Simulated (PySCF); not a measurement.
**BH3S (SMILES BS) at 6 levels**

We compute a comparison of 6 runs (M06-2X/STO-6G, PBE/STO-6G, CCSDT/STO-6G, NEVPT2(2,2)/STO-6G, QCISD(T)/STO-6G, FCI/STO-6G) of BH3S. Input form: a Python script.

Program for the calculation: PySCF 2.14.0.

3 further runs of the same task are left out: 3 set aside as unsound or not needed.

### 1 Starting point

The species is BH3S (5 atoms), meant as a singlet with charge 0. SMILES: `BS`. The B1–H3 distance was set to 2.145 Å, away from the relaxed value. At this shape a bond of the SMILES string is far longer than usual.

Bond lengths: B1–S2 1.765 Å, B1–H4 1.190 Å, S2–H5 1.344 Å. Angles: B1–S2–H5 99.2°, S2–B1–H4 121.4°.

### 2 A single-point energy at M06-2X/STO-6G (run 1)

input.py reads:

```python
from pyscf import gto, dft

system = gto.M(
    atom=[
    ('B', (0.544505, -0.312684, -0.052775)),
    ('S', (1.098305, 1.345216, -0.295175)),
    ('H', (-1.562900, -0.556400, 0.264200)),
    ('H', (1.303705, -1.229284, -0.066675)),
    ('H', (2.412705, 1.112716, -0.454475)),
],
    basis='sto-6g',
    verbose=4,
    max_memory=1860,
)

mf = dft.RKS(system)
mf.xc = 'm06-2x'
mf.grids.level = 5
mf.conv_tol = 1e-10
mf.kernel()
if not mf.converged:
    mf = mf.newton().run(mf.mo_coeff, mf.mo_occ)

e_final = mf.e_tot
print('E = %.10f Eh' % e_final)
```

Started as:

```console
$ OMP_NUM_THREADS=1 python input.py
```

The program printed:

```text
PySCF version 2.14.0

[... 72 lines left out ...]
converged SCF energy = -423.163145049819
E = -423.1631450498 Eh
```

Wall time 3.6 s (1 thread of Arm Neoverse V2, shared host); peak memory 0.19 GiB.

### 3 A single-point energy at PBE/STO-6G (run 2)

input.xyz reads:

```xyz
5

B      0.544505    -0.312684    -0.052775
S      1.098305     1.345216    -0.295175
H     -1.562900    -0.556400     0.264200
H      1.303705    -1.229284    -0.066675
H      2.412705     1.112716    -0.454475
```

run.py reads:

```python
from pyscf import gto, dft

system = gto.Mole()
system.atom = 'input.xyz'
system.max_memory = 1860
system.basis = 'sto-6g'
system.verbose = 4
system.build()

mf = dft.RKS(system, xc='pbe')
mf.grids.level = 5
mf.conv_tol = 1e-10
mf.kernel()
if not mf.converged:
    mf = mf.newton().run(mf.mo_coeff, mf.mo_occ)

energy = mf.e_tot
print(f'total energy: {energy:.8f} hartree')
```

Started as:

```console
$ OMP_NUM_THREADS=1 python run.py
```

The program printed:

```text
PySCF version 2.14.0

[... 74 lines left out ...]
converged SCF energy = -423.009999372518
total energy: -423.00999937 hartree
```

It took 2.6 s on 1 thread of Arm Neoverse V2, shared host; peak memory 0.19 GiB.

Run 3 isn't shown in full; the table further down has it.

### 4 The energy at NEVPT2(2,2)/STO-6G (run 4)

start.xyz reads:

```xyz
5

B      0.544505    -0.312684    -0.052775
S      1.098305     1.345216    -0.295175
H     -1.562900    -0.556400     0.264200
H      1.303705    -1.229284    -0.066675
H      2.412705     1.112716    -0.454475
```

run.py reads:

```python
import numpy
from pyscf import gto, scf, mp, mcscf, mrpt

mol = gto.M(
    atom='start.xyz',
    max_memory=1860,
    basis='sto-6g',
    verbose=3,
    charge=0,
)

calc0 = scf.RHF(mol)
calc0.conv_tol = 1e-10
calc0.kernel()
if not calc0.converged:
    calc0 = calc0.newton().run(calc0.mo_coeff, calc0.mo_occ)

pt = mp.MP2(scf.addons.convert_to_uhf(calc0)).run()
noons, natorbs = mcscf.addons.make_natural_orbitals(pt)
print('natural occupations', numpy.round(noons[:40], 4))
cas = mcscf.CASSCF(calc0, 2, 2)
cas.fix_spin_(ss=0.0)
cas.natorb = True
cas.kernel(natorbs)
e_pt2 = mrpt.NEVPT(cas).kernel()
etot = cas.e_tot + e_pt2
print('E(%s) = %.9f' % ('NEVPT2', etot))
```

Started as:

```console
$ OMP_NUM_THREADS=1 python run.py
```

The program printed:

```text
converged SCF energy = -422.331819839835
E(UMP2) = -422.439371477272  E_corr = -0.107551637436539
E(SCS-UMP2) = -422.451916507096  E_corr = -0.120096667260627
natural occupations [2.     2.     2.     2.     2.     1.9999 1.9977 1.9881 1.9865 1.9823
 1.9811 1.91   0.0899 0.0202 0.0188 0.0149 0.0107]
CASSCF energy = -422.412741328482
CASCI E = -422.412741328482  E(CI) = -1.14177871171790  S^2 = 0.0000000
Sr    (-1)',   E = -0.00000000000002
Si    (+1)',   E = -0.00000000000065
Sijrs (0)  ,   E = -0.05064544748639
Sijr  (+1) ,   E = -0.00249376340319
Srsi  (-1) ,   E = -0.00226058757452
Srs   (-2) ,   E = -0.00009753616512
Sij   (+2) ,   E = -0.00013714676196
Sir   (0)' ,   E = -0.00365621787561
Nevpt2 Energy = -0.059290699267463
E(NEVPT2) = -422.472032028
```

Wall time 0.93 s (1 thread of Arm Neoverse V2, shared host); peak memory 0.12 GiB.

Run 5 isn't shown in full; the table further down has it.

### 5 The energy at FCI/STO-6G (run 6)

calc.py reads:

```python
from pyscf import gto, scf, mcscf
from pyscf import fci

mol = gto.Mole()
mol.atom = '''
B        0.544505      -0.312684      -0.052775
S        1.098305       1.345216      -0.295175
H       -1.562900      -0.556400       0.264200
H        1.303705      -1.229284      -0.066675
H        2.412705       1.112716      -0.454475
'''
mol.max_memory = 1860
mol.verbose = 4
mol.charge = 0
mol.spin = 0
mol.basis = 'sto-6g'
mol.build()

myscf = scf.RHF(mol)
myscf.conv_tol = 1e-10
myscf.kernel()
if not myscf.converged:
    myscf = myscf.newton().run(myscf.mo_coeff, myscf.mo_occ)

cas = mcscf.CASCI(myscf, myscf.mo_coeff.shape[-1] - 6, (mol.nelec[0] - 6, mol.nelec[1] - 6))  # full CI above the frozen core
cas.fcisolver = fci.direct_spin0.FCI(mol)  # even spin states alone
cas.kernel()
print('<S^2> = %.4f' % cas.fcisolver.spin_square(cas.ci, cas.ncas, cas.nelecas)[0])
e_tot = cas.e_tot
print('Final energy', e_tot)
```

Started as:

```console
$ OMP_NUM_THREADS=1 python calc.py
```

The program printed:

```text
PySCF version 2.14.0

[... 57 lines left out ...]
converged SCF energy = -422.331819839835
[... 1 line left out ...]
******** <class 'pyscf.mcscf.casci.CASCI'> ********
CAS (6e+6e, 11o), ncore = 6, nvir = 0
natorb = False
canonicalization = True
sorting_mo_energy = False
******** <class 'pyscf.fci.direct_spin0.FCISolver'> ********
max. cycles = 100
conv_tol = 1e-10
davidson only = False
linear dependence = 1e-14
level shift = 0.001
max iter space = 12
nroots = 1
pspace_size = 400
spin = None
Density matrix diagonal elements [1.99117117 1.97001477 1.96862097 1.97564168 1.95402812 1.73656592
 0.26687464 0.05072063 0.03692133 0.02859777 0.020843  ]
CASCI converged
CASCI E = -422.495413441947  E(CI) = -27.3114917611019  S^2 = 0.0000000
<S^2> = 0.0000
Final energy -422.49541344194745
```

Run time: 2.9 s. Hardware: 1 thread of Arm Neoverse V2, shared host; peak memory 0.16 GiB.

### 6 Overview of the runs

| run | level | integration grid | frozen core orbitals | energy (Eh) | dipole moment (D) of the reference | HOMO energy (eV) | LUMO energy (eV) | wall time |
| --- | --- | --- | --- | --- | --- | --- | --- | --- |
| 1 | M06-2X/STO-6G | 5 | – | -423.163145 | 2.06 | -5.70 | 3.07 | 3.6 s |
| 2 | PBE/STO-6G | 5 | – | -423.009999 | 2.33 | -3.54 | 0.90 | 2.6 s |
| 3 | CCSDT/STO-6G | – | 6 | -422.495816 | 1.95 | -7.11 | 6.23 | 0.96 s |
| 4 | NEVPT2(2,2)/STO-6G | – | – | -422.472032 | 1.95 | -7.11 | 6.23 | 0.93 s |
| 5 | QCISD(T)/STO-6G | – | 6 | -422.495464 | 1.95 | -7.11 | 6.23 | 0.82 s |
| 6 | FCI/STO-6G | – | 6 | -422.495413 | 1.95 | -7.11 | 6.23 | 2.9 s |

### 7 What came out

| quantity | value |
| --- | --- |
| run 6: total energy | -422.49541 Eh |
| run 6: dipole moment (Hartree–Fock density) | 1.95 D |
| run 6: HOMO energy (Hartree–Fock orbitals) | -7.11 eV |
| run 6: LUMO energy (Hartree–Fock orbitals) | 6.23 eV |
| run 6: HOMO–LUMO gap (Hartree–Fock orbitals) | 13.34 eV |
| run 6: correlation energy (6 core orbitals frozen) | -163.6 mEh |

In words: Against full CI in this basis: CCSDT -0.4 mEh; QCISD(T) -0.1 mEh. Totals of different functionals can't be ranked against each other. In runs 1, 2, 3, 4, 5, 6 the basis is minimal, so the values are rough. All runs together took 12 s, the longest 3.6 s.
